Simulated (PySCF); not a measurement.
# [B2H4]− (SMILES B[BH2-]) at 6 levels

Aim: a comparison of 6 runs (UB3LYP/STO-6G, UPBE/STO-6G, UPBE0/STO-6G, USVWN5/STO-6G, UCCSDT/STO-6G, UCCSD(T)/STO-6G) of [B2H4]−. 

Program for the calculation: PySCF 2.14.0.

8 further runs of the same task are left out: 8 set aside as unsound or not needed.

## 1. Starting point

[B2H4]−: 6 atoms, total charge -1, spin state doublet. As SMILES, `B[BH2-]`. The B1–H4 distance was set to 1.475 Å, away from the relaxed value.

Bond lengths: B1–B2 1.583 Å, B1–H3 1.228 Å, B2–H5 1.229 Å, B2–H6 1.228 Å. Angles: B1–B2–H5 124.8°, B1–B2–H6 125.3°, B2–B1–H3 125.2°, H5–B2–H6 109.9°. A long bond or contact: B1–H4 1.475 Å.

## 2. A single-point energy at UB3LYP/STO-6G (run 1)

Contents of calc.py:

```python
from pyscf import gto, dft

mol = gto.M(
    atom=[
    ('B', (-0.191876, -0.628614, 0.173759)),
    ('B', (0.148994, 0.916486, 0.226389)),
    ('H', (-0.600766, -1.296064, 1.120069)),
    ('H', (-0.069910, -1.485390, -1.020680)),
    ('H', (0.555374, 1.578256, -0.726331)),
    ('H', (0.056564, 1.629256, 1.222089)),
],
    max_memory=1860,
    basis='sto-6g',
    charge=-1,
    verbose=3,
    spin=1,
)

mf = dft.UKS(mol)
mf.xc = 'b3lyp'
mf.conv_tol = 1e-10
mf.grids.level = 5
mf.kernel()
if not mf.converged:
    mf = mf.newton().run(mf.mo_coeff, mf.mo_occ)

energy = mf.e_tot
print('E = %.10f Eh' % energy)
```

The run is started by

```
OMP_NUM_THREADS=1 python calc.py
```

The log of the run:

```text
converged SCF energy = -51.81634304575  <S^2> = 0.7517748  2S+1 = 2.001774
E = -51.8163430458 Eh
```

Run time: 7.2 s. Hardware: 1 thread of Intel Xeon Platinum 8259CL at 2.50GHz (Skylake/Cascade Lake), shared host; peak memory 0.19 GiB.

## 3. The energy at UPBE/STO-6G (run 2)

Contents of input.xyz:

```xyz
6
B2H4
B     -0.191876    -0.628614     0.173759
B      0.148994     0.916486     0.226389
H     -0.600766    -1.296064     1.120069
H     -0.069910    -1.485390    -1.020680
H      0.555374     1.578256    -0.726331
H      0.056564     1.629256     1.222089
```

Contents of calc.py:

```python
from pyscf import gto, dft

mol = gto.M(
    atom='input.xyz',
    spin=1,
    verbose=4,
    max_memory=1860,
    charge=-1,
    basis='sto-6g',
)

calc0 = dft.UKS(mol, xc='pbe')
calc0.grids.level = 5
calc0.conv_tol = 1e-10
calc0.kernel()
if not calc0.converged:
    calc0 = calc0.newton().run(calc0.mo_coeff, calc0.mo_occ)

e_tot = calc0.e_tot
print(f'total energy: {e_tot:.8f} hartree')
```

The run is started by

```
OMP_NUM_THREADS=1 python calc.py
```

The log of the run:

```text
PySCF version 2.14.0

[... 99 lines left out ...]
converged SCF energy = -51.699879820673  <S^2> = 0.7519733  2S+1 = 2.0019723
total energy: -51.69987982 hartree
```

Run time: 6.3 s. Hardware: 1 thread of Intel Xeon Platinum 8259CL at 2.50GHz (Skylake/Cascade Lake), shared host; peak memory 0.18 GiB.

Runs 3 to 4 aren't shown in full; the table further down has their settings and results.

## 4. A single-point energy at UCCSDT/STO-6G (run 5)

Contents of run.py:

```python
from pyscf import gto, scf, cc

molecule = gto.M(
    atom=[
    ('B', (-0.191876, -0.628614, 0.173759)),
    ('B', (0.148994, 0.916486, 0.226389)),
    ('H', (-0.600766, -1.296064, 1.120069)),
    ('H', (-0.069910, -1.485390, -1.020680)),
    ('H', (0.555374, 1.578256, -0.726331)),
    ('H', (0.056564, 1.629256, 1.222089)),
],
    spin=1,
    basis='sto-6g',
    charge=-1,
    max_memory=1860,
    verbose=4,
)

mf = scf.UHF(molecule)
mf.conv_tol = 1e-10
mf.kernel()
if not mf.converged:
    mf = mf.newton().run(mf.mo_coeff, mf.mo_occ)

mycc = cc.CCSDT(mf, frozen=2)
mycc.kernel()
energy = mycc.e_tot
print('E = %.10f Eh' % energy)
```

The run is started by

```
OMP_NUM_THREADS=1 python run.py
```

The log of the run:

```text
PySCF version 2.14.0

[... 94 lines left out ...]
converged SCF energy = -51.3403463901984  <S^2> = 0.75649818  2S+1 = 2.0064877
[... 17 lines left out ...]
WARN: A large `blksize_v_aaa` is being used, which may cause large memory consumption
[... 3 lines left out ...]
WARN: A large `blksize_v_aab` is being used, which may cause large memory consumption
[... 10 lines left out ...]
Init t2, MP2 energy = -0.0792145312998203
[... 15 lines left out ...]
UCCSDT converged
[... 3 lines left out ...]
E = -51.4537043349 Eh
```

It took 2.1 s on 1 thread of Intel Xeon Platinum 8259CL at 2.50GHz (Skylake/Cascade Lake), shared host; peak memory 0.11 GiB.

## 5. The energy at UCCSD(T)/STO-6G (run 6)

Contents of job.py:

```python
from pyscf import gto, cc

system = gto.M(
    atom='''
B       -0.191876      -0.628614       0.173759
B        0.148994       0.916486       0.226389
H       -0.600766      -1.296064       1.120069
H       -0.069910      -1.485390      -1.020680
H        0.555374       1.578256      -0.726331
H        0.056564       1.629256       1.222089
''',
    charge=-1,
    spin=1,
    verbose=3,
    max_memory=1860,
    basis='sto-6g',
)

mf = system.UHF()
mf.conv_tol = 1e-10
mf.kernel()
if not mf.converged:
    mf = mf.newton().run(mf.mo_coeff, mf.mo_occ)

mycc = cc.CCSD(mf, frozen=2)
mycc.kernel()
e_t = mycc.ccsd_t()
e_tot = mycc.e_tot + e_t
print('E = %.10f Eh' % e_tot)
```

The run is started by

```
OMP_NUM_THREADS=1 python job.py
```

The log of the run:

```text
converged SCF energy = -51.3403463901984  <S^2> = 0.75649818  2S+1 = 2.0064877
E(UCCSD) = -51.4524168524134  E_corr = -0.1120704622149586
UCCSD(T) correction = -0.000903064678264513
E = -51.4533199171 Eh
```

It took 1.1 s on 1 thread of Intel Xeon Platinum 8259CL at 2.50GHz (Skylake/Cascade Lake), shared host; peak memory 0.12 GiB.

## 6. Overview of the runs

| run | level | integration grid | frozen core orbitals | energy (Eh) | HOMO energy (eV) | LUMO energy (eV) | ⟨S²⟩ | wall time |
| --- | --- | --- | --- | --- | --- | --- | --- | --- |
| 1 | UB3LYP/STO-6G | 5 | – | -51.816343 | 4.56 | 8.20 | 0.752 | 7.2 s |
| 2 | UPBE/STO-6G | 5 | – | -51.699880 | 5.40 | 7.33 | 0.752 | 6.3 s |
| 3 | UPBE0/STO-6G | 5 | – | -51.714842 | 4.30 | 8.67 | 0.752 | 6.3 s |
| 4 | USVWN5/STO-6G | 5 | – | -51.157450 | 5.63 | 7.02 | 0.752 | 4.2 s |
| 5 | UCCSDT/STO-6G | – | 2 | -51.453704 | 1.86 | 13.95 | 0.756 | 2.1 s |
| 6 | UCCSD(T)/STO-6G | – | 2 | -51.453320 | 1.86 | 13.95 | 0.756 | 1.1 s |

## 7. Outcome

```
                                                         quantity         value
                                              run 6: total energy  -51.45332 Eh
run 6: HOMO energy (Hartree–Fock orbitals) (highest over α and β)       1.86 eV
 run 6: LUMO energy (Hartree–Fock orbitals) (lowest over α and β)      13.95 eV
               run 6: correlation energy (2 core orbitals frozen)    -113.0 mEh
                                            run 6: (T) correction     -0.90 mEh
                         run 6: ⟨S²⟩ of the reference determinant         0.756
                                             run 6: T1 diagnostic         0.007
```

What this shows: Totals of different functionals can't be ranked against each other. In runs 1, 2, 3, 4, 5, 6 the HOMO lies above zero, so the outermost electron may be held by the basis alone. In runs 1, 2, 3, 4, 5, 6 the basis is minimal, so the values are rough. All runs together took 27 s, the longest 7.2 s.
